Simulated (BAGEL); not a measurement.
# singlet [AlCl2]+, step by step

Aim: a single-point energy (singlet [AlCl2]+, HF/ANO-RCC-VDZP), then a single-point energy (doublet AlCl2, CASSCF(3,3)/ANO-RCC-VDZP) of AlCl2. 

The calculation is run with BAGEL 1.2.2.

7 further runs of the same task are left out: 5 that didn't finish, 2 set aside as unsound or not needed.

## 1. The system as given

[AlCl2]+ has 3 atoms, charge +1, and is taken as a singlet. SMILES of the parent species: `[Cl][Al][Cl]`. One bond was lengthened or shortened from a relaxed shape. That shape belongs to the parent species and isn't relaxed for this state.

Bond lengths: Cl1–Al2 2.312 Å, Al2–Cl3 2.102 Å. Angles: Cl1–Al2–Cl3 118.9°.

## 2. A single-point energy at HF/ANO-RCC-VDZP (density fitting with svp-jkfit) (run 1)

Input file calc.json:

```json
{ "bagel": [

{
  "title": "molecule",
  "basis": "ano-rcc-vdzp.json",
  "df_basis": "svp-jkfit",
  "geometry": [
    { "atom": "Cl", "xyz": [  2.93939718,  1.70652663,  1.77686034 ] },
    { "atom": "Al", "xyz": [ -0.81655066,  0.98398039, -0.33485947 ] },
    { "atom": "Cl", "xyz": [ -1.80204283, -2.74728384, -1.27499822 ] }
  ]
},
{
  "title": "hf",
  "charge": 1
},
{
  "title": "print",
  "file": "orbitals.molden",
  "orbitals": true
}

]}
```

The basis set ANO-RCC-VDZP is read from a file made from the Basis Set Exchange's data (not shown).

Started as:

```
$ BAGEL_NUM_THREADS=1 BAGEL calc.json > calc.out
```

Log:

```text
* using 1 threads per process

  ===============================================================
  ===============================================================

  *** Geometry ***

  { "atom" : "Cl", "xyz" : [      2.939397,      1.706527,      1.776860 ] },
  { "atom" : "Al", "xyz" : [     -0.816551,      0.983980,     -0.334859 ] },
  { "atom" : "Cl", "xyz" : [     -1.802043,     -2.747284,     -1.274998 ] },

  Number of auxiliary basis functions:      384

  Since a DF basis is specified, we compute 2- and 3-index integrals:
    o Being stored without compression. Storage requirement is 0.009 GB

  Number of basis functions:       54
  Number of electrons      :       47

    * METHOD: MOLECULE                             0.32

  *** RHF ***

  === Nuclear Repulsion ===
   146.4413597169

      * DIIS with orbital gradients will be used.

  === RHF iteration (ano-rcc-vdzp.json) ===
      0      -1159.74425931          0.01509827           0.04
      1      -1159.82073118          0.00821241           0.04
      2      -1159.84430447          0.00099750           0.04
      3      -1159.84503214          0.00028259           0.04
      4      -1159.84509595          0.00011013           0.04
      5      -1159.84511371          0.00004259           0.04
      6      -1159.84511635          0.00001636           0.04
      7      -1159.84511674          0.00000452           0.04
      8      -1159.84511677          0.00000157           0.04
      9      -1159.84511677          0.00000063           0.04
     10      -1159.84511677          0.00000031           0.04
     11      -1159.84511677          0.00000015           0.04
     12      -1159.84511677          0.00000006           0.04
     13      -1159.84511677          0.00000002           0.04
     14      -1159.84511677          0.00000001           0.04
    * SCF iteration converged.

    * Permanent dipole moment:
           (    1.653780,    -1.625977,     0.717891) a.u.

    * METHOD: HF                                   0.73

    * METHOD: PRINT                                0.02

  ===============================================================
```

It took 1.2 s on 1 thread of Arm Neoverse N1, shared host.

## 3. Doublet neutral AlCl2: a single-point energy at CASSCF(3,3)/ANO-RCC-VDZP (density fitting with svp-jkfit, 2 states averaged) (run 2)

Input file job.json:

```json
{ "bagel": [

{
  "title": "molecule",
  "basis": "ano-rcc-vdzp.json",
  "df_basis": "svp-jkfit",
  "angstrom": false,
  "geometry": [
    { "atom": "Cl", "xyz": [  2.93939718,  1.70652663,  1.77686034 ] },
    { "atom": "Al", "xyz": [ -0.81655066,  0.98398039, -0.33485947 ] },
    { "atom": "Cl", "xyz": [ -1.80204283, -2.74728384, -1.27499822 ] }
  ]
},
{
  "title": "hf",
  "charge": 1
},
{
  "title": "casscf",
  "nstate": 2,
  "nact": 3,
  "nclosed": 22,
  "nspin": 1,
  "active": [17, 24, 26],
  "maxiter": 200,
  "natocc": true
},
{
  "title": "print",
  "file": "orbitals.molden",
  "orbitals": true
}

]}
```

The basis set ANO-RCC-VDZP is read from a file made from the Basis Set Exchange's data (not shown).

Started as:

```
$ BAGEL_NUM_THREADS=1 BAGEL job.json > job.out
```

Log:

```text
* using 1 threads per process

  ===============================================================
  ===============================================================

  *** Geometry ***

  { "atom" : "Cl", "xyz" : [      2.939397,      1.706527,      1.776860 ] },
  { "atom" : "Al", "xyz" : [     -0.816551,      0.983980,     -0.334859 ] },
  { "atom" : "Cl", "xyz" : [     -1.802043,     -2.747284,     -1.274998 ] },

  Number of auxiliary basis functions:      384

  Since a DF basis is specified, we compute 2- and 3-index integrals:
    o Being stored without compression. Storage requirement is 0.009 GB

  Number of basis functions:       54
  Number of electrons      :       47

    * METHOD: MOLECULE                             0.32

  *** RHF ***

  === Nuclear Repulsion ===
   146.4413597169

      * DIIS with orbital gradients will be used.

  === RHF iteration (ano-rcc-vdzp.json) ===
      0      -1159.74425931          0.01509827           0.04
      1      -1159.82073118          0.00821241           0.04
      2      -1159.84430447          0.00099750           0.04
      3      -1159.84503214          0.00028259           0.04
      4      -1159.84509595          0.00011013           0.04
      5      -1159.84511371          0.00004259           0.04
      6      -1159.84511635          0.00001636           0.04
      7      -1159.84511674          0.00000452           0.04
      8      -1159.84511677          0.00000157           0.04
      9      -1159.84511677          0.00000063           0.04
     10      -1159.84511677          0.00000031           0.04
     11      -1159.84511677          0.00000015           0.04
     12      -1159.84511677          0.00000006           0.04
     13      -1159.84511677          0.00000002           0.04
     14      -1159.84511677          0.00000001           0.04
    * SCF iteration converged.

    * Permanent dipole moment:
           (    1.653780,    -1.625977,     0.717891) a.u.

    * METHOD: HF                                   0.74

  ---------------------------
      CASSCF calculation
  ---------------------------

    ==== Active orbitals : =====
         Orbital 17
         Orbital 24
         Orbital 26
    ============================

    * nstate   :      2
    * nclosed  :     22
    * nact     :      3
    * nvirt    :     29
  === CASSCF iteration (ano-rcc-vdzp.json) ===

    * Using the second-order algorithm

      0  0     -1160.15907411     1.28e-02      0.02
      0  1     -1159.93467489     0.00e+00      0.02

      1  0     -1160.18124173     4.41e-04      0.25
      1  1     -1159.94997628     0.00e+00      0.25

      2  0     -1160.18414739     9.54e-04      0.23
      2  1     -1159.95339016     0.00e+00      0.23

      3  0     -1160.18509757     2.84e-03      0.21
      3  1     -1159.96200064     0.00e+00      0.21

      4  0     -1160.18438039     4.01e-03      0.25
      4  1     -1159.97330825     0.00e+00      0.25

      5  0     -1160.17961125     4.08e-03      0.25
      5  1     -1160.00921699     0.00e+00      0.25

      6  0     -1160.17594992     6.02e-04      0.23
      6  1     -1160.02840547     0.00e+00      0.23

      7  0     -1160.17555917     1.15e-04      0.23
      7  1     -1160.02981264     0.00e+00      0.23

      8  0     -1160.17547795     2.57e-05      0.22
      8  1     -1160.02993323     0.00e+00      0.22

      9  0     -1160.17545908     5.93e-06      0.23
      9  1     -1160.02995402     0.00e+00      0.23

     10  0     -1160.17545578     1.83e-06      0.22
     10  1     -1160.02995746     0.00e+00      0.22

     11  0     -1160.17545553     7.76e-07      0.23
     11  1     -1160.02995773     0.00e+00      0.23

     12  0     -1160.17545569     3.59e-07      0.22
     12  1     -1160.02995757     0.00e+00      0.22

     13  0     -1160.17545583     1.65e-07      0.23
     13  1     -1160.02995744     0.00e+00      0.23

     14  0     -1160.17545590     7.51e-08      0.22
     14  1     -1160.02995736     0.00e+00      0.22

     15  0     -1160.17545593     3.39e-08      0.21
     15  1     -1160.02995733     0.00e+00      0.21

     16  0     -1160.17545595     1.52e-08      0.20
     16  1     -1160.02995731     0.00e+00      0.20

     17  0     -1160.17545596     6.79e-09      0.20
     17  1     -1160.02995730     0.00e+00      0.20

    * Second-order optimization converged. *

     guess   0:   closed 1..                  open .1.
     guess   1:   closed .1.                  open 1..

  === FCI iteration ===

      0  0     -1160.16142018     2.22e-02      0.00
      0  1     -1160.01320765     2.67e-02      0.00

      1  0     -1160.17544200     1.14e-03      0.00
      1  1     -1160.02925559     6.46e-03      0.00

      2  0     -1160.17545574     1.33e-04      0.00
      2  1     -1160.02993968     7.38e-04      0.00

      3  0 *   -1160.17545596     1.25e-15      0.00
      3  1 *   -1160.02995730     1.29e-15      0.00

     * ci vector, state   0, <S^2> = 0.7500
       2a.     0.9732135574
       2.a    -0.2001753864
       a2.    -0.0976289644

     * ci vector, state   1, <S^2> = 0.7500
       a2.    -0.9704586498
       aba    -0.1258686956
       a.2     0.1126589345
       2a.    -0.1065238299
       aab    -0.0974640170
       2.a    -0.0832870427

    * METHOD: CASSCF                               3.94

    * METHOD: PRINT                                0.02

  ===============================================================
```

Wall time 5.4 s (1 thread of Arm Neoverse N1, shared host).

## 4. Results

| quantity | value |
| --- | --- |
| run 1, HF/ANO-RCC-VDZP: total energy | -1159.84512 Eh |
| run 1, HF/ANO-RCC-VDZP: HOMO energy | -18.02 eV |
| run 1, HF/ANO-RCC-VDZP: LUMO energy | -8.53 eV |
| run 1, HF/ANO-RCC-VDZP: HOMO–LUMO gap | 9.48 eV |
| doublet neutral AlCl2: energy of the lowest of 2 roots | -1160.17546 Eh |
| doublet neutral AlCl2: lowest excitation energy within this active space | 3.96 eV |

**Reading.** The basis (run 1, HF/ANO-RCC-VDZP) was made for a relativistic Hamiltonian, but the run is non-relativistic. The orbitals (doublet neutral AlCl2) are averaged over several states, so each root lies above its own optimum (it can stand above Hartree-Fock), and forces and dipoles share that bias. The basis (doublet neutral AlCl2) was made for a relativistic Hamiltonian, but the run is non-relativistic.
